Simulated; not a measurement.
**Li3Ni: from a trial structure to a relaxed crystal**

Level of theory: DFT PBE, scalar-relativistic, plane waves, PAW.

Li3Ni was placed on the Li3N structure type (P6/mmm, No. 191), with Ni in place of N, at a guessed volume.

Input of the last, converged step (default PAW datasets):

```yaml
crystal:
  lattice:
    - [4.409700971, 0.0, 0.0]
    - [-2.2048504855, 3.818913064, 0.0]
    - [0.0, 0.0, 4.7446531334]
  atoms:
    - { symbol: Li, position: [0.0, 0.0, 0.5] }
    - { symbol: Li, position: [0.3333333333, 0.6666666667, 0.0] }
    - { symbol: Li, position: [0.6666666667, 0.3333333333, 0.0] }
    - { symbol: Ni, position: [0.0, 0.0, 0.0] }
basis:
  ecutwfc: 420
kpoints:
  mp_grid: { grid: [12, 12, 10] }
hamiltonian:
  xc: pbe
scf:
  occupations: { method: gaussian, width: 0.1 }
output:
  forces: true
  stress: true
  eigenvalues: true
relax:
  adjacent_minimum: "off"
  f_tol: 0.01
  max_steps: 80
  cell: { stress_tol: 0.05 }
```

Launched as:

```bash
dft run input.yaml --threads 1 --pin off --max-ram 2560MiB --backend cpu --events-out ev --progress --plain --runs-dir out
```

It took 41 s on 1 thread of Intel(R) Xeon(R) Platinum 8488C (Sapphire Rapids), on a shared host, peak memory 0.48 GiB.

The program printed at the end:

```
SCF converged after 6 iterations
Free energy (F): -6452.449798 eV
Harris-Foulkes:  -6452.449798 eV  (|F-HF|=2.73e-12)
Internal energy: -6452.440084 eV  (E = F + TS)
E sigma→0 (E₀):  -6452.444941 eV
Entropy (-TS):   -0.009714 eV (-2.428 meV/atom)
Fermi energy:    2.526482 eV
--- Per-component energies (eV) ---
  E_band       = -800.669636
  E_kinetic    = 352.336513
  E_local      = -6345.084517  (includes V_loc(G=0)·N_el)
  E_nonlocal   = 546.078108
  E_hartree    = 2687.360395
  E_xc         = -113.670111
  E_vxc        = -146.279075  (∫ρ·V_xc dr)
  E_paw        = -1702.992717  (= ΣΔE_a)
  E_vpaw       = -582.441841  (= ΣTr[D̂ρ^β])
  E_aug_tail   = 0.000587  (compensation charges beyond the density's cutoff)
  E_ewald      = -1876.468342
  E_smearing   = -0.009714  (= −TS)
  E_closure    =  0.000000  (closes the sum)
  Σ components = -6452.449798   (vs F -6452.449798, Δ=0.00e0)
--- Forces (eV/Å), atoms counted from 1 ---
  atom   1  Li     0.00000000     0.00000000     0.00000000
  atom   2  Li     0.00000000     0.00000000     0.00000000
  atom   3  Li     0.00000000     0.00000000     0.00000000
  atom   4  Ni     0.00000000     0.00000000     0.00000000
  max |Σ_I F_I| component: 8.67e-19 eV/Å
--- Stress (GPa, compression-positive) ---
        0.004580       0.000000       0.000000
        0.000000       0.004580       0.000000
        0.000000       0.000000       0.008082
  P = ⅓ Tr σ = 0.0057 GPa (0.057 kbar)
--- Relaxed structure (3 steps of the walk, 3 accepted, 1 SCFs on fresh bases) ---
  F+E_penalty+E_count = -6452.44979789 eV   max|allowed force component| = 3.469e-18 eV/Å   (the final SCF, on the basis selected at the relaxed cell)
  cell:  # Å, volume = 79.9881 Å³
    - [4.425737, 0.0, 0.000000]
    - [-2.212868, 3.832801, 0.000000]
    - [0.000000, 0.000000, 4.715454]
  atoms:
    - { symbol: Li, position: [0.000000, 0.000000, 0.5] }
    - { symbol: Li, position: [0.333333, 0.666667, 0.000000] }
    - { symbol: Li, position: [0.666667, 0.333333, 0.000000] }
    - { symbol: Ni, position: [0.000000, 0.000000, 0.000000] }
```

Total energies depend on the potentials used, so only differences within one code and one set of settings carry meaning.

The result has space group P6/mmm (No. 191). Li on Wyckoff site b (1 atom of the primitive cell) is coordinated by 2 Ni at 2.36 Å; Li on Wyckoff site c (2 atoms of the primitive cell) is coordinated by 3 Li at 2.56 Å and 3 Ni at 2.56 Å; Ni has 2 Li at 2.36 Å and 6 Li at 2.56 Å.

Against the elements it lies at 0.33 eV/atom. The zero of energy is the elements' standard structures at the same level; no fitted shifts are applied.

For metals, differences of a few meV/atom aren't resolved.

Symmetry constrained the relaxation, so the result can be a saddle point.